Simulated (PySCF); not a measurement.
Task: What does the GFN2-xTB structure of `C#C[C-](F)C#N` look like in three dimensions? (Charge -1.)

Result: 
```
atom  x, y, z in Å
C1     1.9376    0.0063    0.1325
C2     0.7390   -0.1728   -0.0248
C3    -0.6172   -0.3428    0.0913
F4    -1.0918   -1.6639    0.3673
C5    -1.5537    0.6243   -0.1010
N6    -2.3391    1.4752   -0.2645
H7     2.9285    0.0786   -0.2280
```

Any rigid rotation of these coordinates is as good. Atoms count from 1 in this order. The 3 C–C bonds span 1.222 Å (C1≡C2, drawn triple) to 1.372 Å (C2–C3, drawn single), a spread of 0.150 Å. C3 (carbon bonded to 2 C and F) is planar (angles 125.5°, 117.3° and 117.1°, sum 359.9°, 0.02 Å off the plane of its three neighbours).

Bonds between heavy atoms (Å): C1≡C2 1.222, C2–C3 1.372, C3–F4 1.431, C3–C5 1.360, C5≡N6 1.169.

Computed geometry: GFN2-xTB, gas phase.

Point group: near Cs, missed by 0.35 Å at most; the miss may be what the optimiser left on a soft mode. Stationary, but not proved a minimum.

Time and hardware: the PBE0/pcSseg-1 NMR shielding run behind this (7 atoms in its input) took 9.4 s on one thread of Arm Neoverse V1, with a peak memory of 0.51 GiB. The host was shared with other jobs.
